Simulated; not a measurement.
## C (P6₃/mmc, No. 194, 12 atoms in the cell; start mp-606949)

The numbers are results of HSE06 (plane waves, PAW), not measurements.

Numerical settings: plane-wave cutoff 500 eV, 12×12×1 k mesh (along the axes of the cell as run), Fermi–Dirac smearing 0.05 eV, scalar-relativistic PAW data made under PBE.

Cell (relaxed with r²SCAN):

```
CELL_PARAMETERS angstrom
      2.45587     0.00000     0.00000
     -1.22793     2.12684     0.00000
      0.00000     0.00000    29.67318
ATOMIC_POSITIONS crystal
  C  0.66667 0.33333 0.99688
  C  0.33333 0.66667 0.49688
  C  0.66667 0.33333 0.49689
  C  0.33333 0.66667 0.99689
  C  0.66667 0.33333 0.73445
  C  0.33333 0.66667 0.23445
  C  0.66667 0.33333 0.23445
  C  0.33333 0.66667 0.73445
  C  0.00000 0.00000 0.61567
  C  0.00000 0.00000 0.11567
  C  0.66667 0.33333 0.61567
  C  0.33333 0.66667 0.11567
```

For C (P6₃/mmc, No. 194, 12 atoms in the cell; start mp-606949), the gap on the k mesh is 0.01 eV. That is less than the smearing width and no sign of a semiconductor: ABA-stacked trilayer graphene is a semimetal.

Note: exact exchange on metals is sensitive to the k mesh and can open a false gap; cell and atoms aren't relaxed at this level (largest force component 0.03 eV/Å, pressure -1.3 GPa).

Static lattice: no zero-point or thermal effects.

Cost on a shared machine: about 3 core-minutes (a rough figure).

A start named mp-… is a Materials Project structure, which need not be a measured phase. This one consists of ABA-stacked graphene trilayers held apart by wide empty gaps, and isn't bulk graphite.

The program is a code for electronic structure.
